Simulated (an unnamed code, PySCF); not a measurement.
System: C₂H₃S, charge 0, multiplicity 2. It need not be the lowest isomer of its formula. 
Structure (B3LYP-D3(BJ)/def2-TZVP (unnamed code) minimum search):
SMILES: S1C[CH]1
```xyz
6

C      0.0474    -0.7340    -0.7608
S     -0.0518    -0.0564     0.8225
C     -0.0222     0.7126    -0.8693
H      0.7760    -1.4417    -1.1277
H      0.8631     1.2990    -1.0997
H     -0.9618     1.1741    -1.1517
```
Charge 0, spin multiplicity 2.

Total electronic energies in hartree. Valence correlation only, unless marked. UHF or UKS for open shells. No spin-orbit coupling. No relativistic terms. CBS marks a two-point X^-3 extrapolation of the correlation energy; Hartree-Fock from the larger set. [CCSD(T)-MP2]/basis is that difference in the basis named.

| level | program | energy (Eh) |
|---|---|---|
| HF/cc-pwCVTZ | unnamed code | -474.97540 |
| BP86-D3(BJ)/def2-TZVPD | PySCF + dftd3 | -476.20839 |
| PBE0/def2-TZVPD | unnamed code | … |
| BHLYP-D4/def2-TZVPD | unnamed code + dftd4 | -476.10659 |
| TPSSh/def2-TZVPD | PySCF | -476.18789 |
| CAM-B3LYP-D4/def2-TZVPD | unnamed code + dftd4 | -476.12131 |
| B2PLYP-D4/def2-TZVPD | unnamed code + dftd4 | -475.95628 |
| RPA@PBE/cc-pV(Q+d)Z | unnamed code | … |
| RI-MP2/aug-cc-pV(T+d)Z | unnamed code | -475.46500 |
| SCS-MP2/cc-pV(D+d)Z | unnamed code | -475.31499 |
| SCS-MP2/cc-pV(T+d)Z | unnamed code | -475.45048 |
| CCSD/6-31G* | unnamed code | -475.30121 |
| CCSD/cc-pV(T+d)Z | unnamed code | -475.48706 |
| CCSD(T)/cc-pwCVTZ | unnamed code | -475.51955 |
| RI-MP2/CBS(cc-pV(T+d)Z,cc-pV(Q+d)Z)+[CCSD(T)-MP2]/cc-pV(T+d)Z | unnamed code | -475.5806 |

Task: Complete the blanks.

Result: 
- PBE0/def2-TZVPD, energy (Eh): -475.92488
- RPA@PBE/cc-pV(Q+d)Z, energy (Eh): -475.82938
